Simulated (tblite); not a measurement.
**MgCl (SMILES [Mg][Cl]) at GFN2-xTB (ALPB nitromethane)**

Aim: the vertical ionisation energy of MgCl at GFN2-xTB (ALPB nitromethane), from 2 runs. The job is set up through a Python script.

The results are computed with tblite 0.8.0.

7 further runs of the same task are left out: 1 that didn't finish, 6 set aside as unsound or not needed.

### Step 1. The system as given

The species is MgCl (2 atoms), meant as a doublet with charge 0. SMILES: `[Mg][Cl]`. The shape is that of a PBE0-D4/def2-TZVP optimisation.

Bond lengths: Mg1–Cl2 2.210 Å.

### Step 2. Energy and one-electron properties at GFN2-xTB (ALPB nitromethane)

molecule.sdf reads:

```

     RDKit          3D

  2  1  0  0  0  0  0  0  0  0999 V2000
    0.9553   -0.3653    0.4753 Mg  0  0  0  0  0  1  0  0  0  0  0  0
   -0.9259    0.3052   -0.4712 Cl  0  0  0  0  0  0  0  0  0  0  0  0
  2  1  1  0
M  RAD  1   1   2
M  END
$$$$
```

script.py reads:

```python
import json
import numpy as np
from tblite.interface import Calculator
from rdkit import Chem

mol = Chem.MolFromMolFile("molecule.sdf", removeHs=False, sanitize=False)
symbols = [a.GetSymbol() for a in mol.GetAtoms()]
numbers = np.array([a.GetAtomicNum() for a in mol.GetAtoms()])
positions = mol.GetConformer().GetPositions() / 0.5291772

tb = Calculator("GFN2-xTB", numbers, positions, charge=0, uhf=1)
tb.add("alpb-solvation", "nitromethane")
tb.add("bond-orders")
tb.add("molecular-multipoles")
sp = tb.singlepoint()

thr = 0.1
print(f"Energy: {sp.get('energy') * 2625.4996:.8f} kJ/mol")
eps = np.atleast_2d(sp.get("orbital-energies")) * 27.211386
occ = np.atleast_2d(sp.get("orbital-occupations"))
filled = occ.sum(axis=0) if eps.shape[0] == 1 else occ[0]
homo = np.nonzero(filled > 0.5)[0].max()
print(f"HOMO {eps[0, homo]:.4f} eV")
if homo + 1 < eps.shape[1]:
    print(f"LUMO {eps[0, homo + 1]:.4f} eV, gap {eps[0, homo + 1] - eps[0, homo]:.4f} eV")
mu = sp.get("dipole") * 2.541746
print(f"dipole: {np.linalg.norm(mu):.4f} D, components " + " ".join(f"{c:.4f}" for c in mu))
q = sp.get("charges")
print("atom     charge    atomic energy/Eh")
for i, (s, e) in enumerate(zip(symbols, sp.get("energies"))):
    print(f"{s:<2}{i + 1:<3} {q[i]:9.4f} {e:14.6f}")
bo = sp.get("bond-orders")
bo = bo[..., 0] if bo.ndim == 3 else bo
print("Bond orders above {}:".format(thr))
for i in range(len(symbols)):
    for k in range(i):
        if bo[i, k] > thr:
            print(f"  {symbols[k]}{k + 1}-{symbols[i]}{i + 1}  {bo[i, k]:.3f}")
print("traceless quadrupole (xx xy yy xz yz zz, e bohr^2):", np.round(sp.get("quadrupole"), 4))
out = {k: np.asarray(sp.get(k)).tolist() for k in ("energy", "gradient", "charges", "dipole", "orbital-energies", "orbital-occupations", "bond-orders", "energies", "quadrupole")}
out.update(symbols=symbols, positions=(positions * 0.529177210903).tolist())
json.dump(out, open("results.json", "w"))
```

The run is started by

```bash
python script.py
```

Output:

```text
------------------------------------------------------------
  cycle        total energy    energy error   density error
------------------------------------------------------------
      1     -5.069792015820  -5.0677816E+00   2.8752278E-01
      2     -5.103819599419  -3.4027584E-02   3.4925659E-01
      3     -5.107409258443  -3.5896590E-03   3.3360735E-01
      4     -5.121217391589  -1.3808133E-02   4.9270710E-02
      5     -5.117640227734   3.5771639E-03   8.3417406E-02
      6     -5.117056295930   5.8393180E-04   6.4386396E-02
      7     -5.122068114509  -5.0118186E-03   4.1167287E-03
      8     -5.122082981853  -1.4867344E-05   2.7467282E-03
      9     -5.122081111797   1.8700560E-06   3.4198926E-03
     10     -5.122092444339  -1.1332542E-05   5.5640329E-04
     11     -5.122092271748   1.7259054E-07   3.8760349E-04
     12     -5.122092414844  -1.4309554E-07   1.6876435E-04
     13     -5.122092450671  -3.5826861E-08   1.5963855E-05
------------------------------------------------------------

 total:                                   0.002 sec
Energy: -13448.05168040 kJ/mol
HOMO -8.8536 eV
LUMO -2.5824 eV, gap 6.2713 eV
dipole: 4.9155 D, components 4.1841 -1.4913 2.1052
atom     charge    atomic energy/Eh
Mg1      0.4153      -0.464685
Cl2     -0.4153      -4.657407
Bond orders above 0.1:
traceless quadrupole (xx xy yy xz yz zz, e bohr^2): [-0.0199 -0.7939  0.0638  0.744  -0.3817 -0.044 ]
```

It took 0.26 s on 1 thread of Arm Neoverse V2, shared host.

Atomic charges (e):

| atom | Mulliken |
| --- | --- |
| Mg1 | +0.415 |
| Cl2 | -0.415 |

### Step 3. The singlet cation, same level

molecule.sdf is that of step 2.

calc.py reads:

```python
"""GFN2-xTB single point with population analysis"""
import json
import numpy as np
from tblite.interface import Calculator
from rdkit import Chem

mol = Chem.MolFromMolFile("molecule.sdf", removeHs=False, sanitize=False)
symbols = [a.GetSymbol() for a in mol.GetAtoms()]
numbers = np.array([a.GetAtomicNum() for a in mol.GetAtoms()])
positions = mol.GetConformer().GetPositions() / 0.52917721

calc = Calculator("GFN2-xTB", numbers, positions, charge=1, uhf=0)
calc.add("alpb-solvation", "nitromethane")
calc.add("bond-orders")
calc.add("molecular-multipoles")
res = calc.singlepoint()

thr = 0.3
print(f"Total energy: {res.get('energy'):.8f} Eh")
eps = np.atleast_2d(res.get("orbital-energies")) * 27.211386
occ = np.atleast_2d(res.get("orbital-occupations"))
filled = occ.sum(axis=0) if eps.shape[0] == 1 else occ[0]
homo = np.nonzero(filled > 0.5)[0].max()
print("  MO   occupation   energy/eV")
for i in range(max(0, homo - 4), min(eps.shape[1], homo + 5)):
    print(f"{i + 1:4d} {filled[i]:10.4f} {eps[0, i]:12.4f}")
mu = res.get("dipole") * 2.541746
print(f"Dipole moment: {np.linalg.norm(mu):.4f} D, components " + " ".join(f"{c:.4f}" for c in mu))
q = res.get("charges")
print("atom     charge    atomic energy/Eh")
for i, (s, e) in enumerate(zip(symbols, res.get("energies"))):
    print(f"{s:<2}{i + 1:<3} {q[i]:9.4f} {e:14.6f}")
bo = res.get("bond-orders")
bo = bo[..., 0] if bo.ndim == 3 else bo
print("Bond orders above {}:".format(thr))
for i in range(len(symbols)):
    for k in range(i):
        if bo[i, k] > thr:
            print(f"  {symbols[k]}{k + 1}-{symbols[i]}{i + 1}  {bo[i, k]:.3f}")
print("traceless quadrupole (xx xy yy xz yz zz, e bohr^2):", np.round(res.get("quadrupole"), 4))
out = {k: np.asarray(res.get(k)).tolist() for k in ("energy", "gradient", "charges", "dipole", "orbital-energies", "orbital-occupations", "bond-orders", "energies", "quadrupole")}
out.update(symbols=symbols, positions=(positions * 0.529177210903).tolist())
json.dump(out, open("results.json", "w"))
```

The run is started by

```bash
python calc.py
```

Output:

```text
------------------------------------------------------------
  cycle        total energy    energy error   density error
------------------------------------------------------------
      1     -4.328709913908  -4.3266995E+00   8.0104276E-01
      2     -4.102726843392   2.2598307E-01   6.7550819E-01
      3     -4.420993706959  -3.1826686E-01   3.9315994E-01
      4     -4.591343667801  -1.7034996E-01   2.9046390E-01
      5     -4.569741192770   2.1602475E-02   3.1786978E-01
      6     -4.622618707543  -5.2877515E-02   2.4897692E-01
      7     -4.701335162585  -7.8716455E-02   9.3011779E-02
      8     -4.720453712432  -1.9118550E-02   3.1362126E-02
      9     -4.720838937225  -3.8522479E-04   2.8197079E-02
     10     -4.722164068909  -1.3251317E-03   1.0934158E-02
     11     -4.721407687437   7.5638147E-04   2.2765044E-02
     12     -4.722061606866  -6.5391943E-04   1.2859488E-02
     13     -4.722257664738  -1.9605787E-04   5.5807662E-03
     14     -4.722301257293  -4.3592556E-05   7.5862711E-04
     15     -4.722302018184  -7.6089086E-07   2.1473867E-04
     16     -4.722302122682  -1.0449845E-07   7.6601959E-05
     17     -4.722302127797  -5.1142557E-09   2.4390858E-05
     18     -4.722302128747  -9.5027364E-10   9.5039782E-06
------------------------------------------------------------

 total:                                   0.002 sec
Total energy: -4.72230213 Eh
  MO   occupation   energy/eV
   1     2.0000     -30.8415
   2     2.0000     -15.8576
   3     2.0000     -14.7581
   4     2.0000     -14.7581
   5     0.0000     -13.0308
   6     0.0000      -6.1728
   7     0.0000      -6.1728
   8     0.0000      -4.5121
Dipole moment: 3.5312 D, components 2.9827 -1.1823 1.4750
atom     charge    atomic energy/Eh
Mg1      0.6704      -0.417852
Cl2      0.3296      -4.304451
Bond orders above 0.3:
  Mg1-Cl2  1.732
traceless quadrupole (xx xy yy xz yz zz, e bohr^2): [ 4.1814 -6.5909 -2.5408  9.0354 -3.302  -1.6406]
```

It took 0.2 s on 1 thread of Arm Neoverse V2, shared host.

Atomic charges (e):

```
atom  Mulliken
 Mg1    +0.670
 Cl2    +0.330
```

### Step 4. Outcome

At GFN2-xTB (ALPB nitromethane):

| quantity | value |
| --- | --- |
| doublet MgCl: total energy | -5.12209 Eh |
| doublet MgCl: dipole moment | 4.92 D |
| doublet MgCl: HOMO energy (as the program lists it) | -8.85 eV |
| doublet MgCl: LUMO energy (as the program lists it) | -2.58 eV |
| doublet MgCl: largest force on an atom | 0.123 eV/Å |
| singlet cation: total energy | -4.72230 Eh |
| singlet cation: HOMO energy | -14.76 eV |
| singlet cation: LUMO energy | -13.03 eV |
| singlet cation: HOMO–LUMO gap | 1.73 eV |
| singlet cation: largest force on an atom | 1.337 eV/Å |
| vertical ionisation energy (to the singlet cation) | 10.879 eV |

In words: The vertical ionisation energy comes to 10.88 eV (251 kcal/mol). The continuum is in equilibrium with both charges, so this lies below a true vertical value in solution, where the slow polarisation stays frozen. Only the singlet of the ionised species was computed; a triplet could lie lower. No empirical shift is applied, and without it xTB methods put this difference several eV too high.
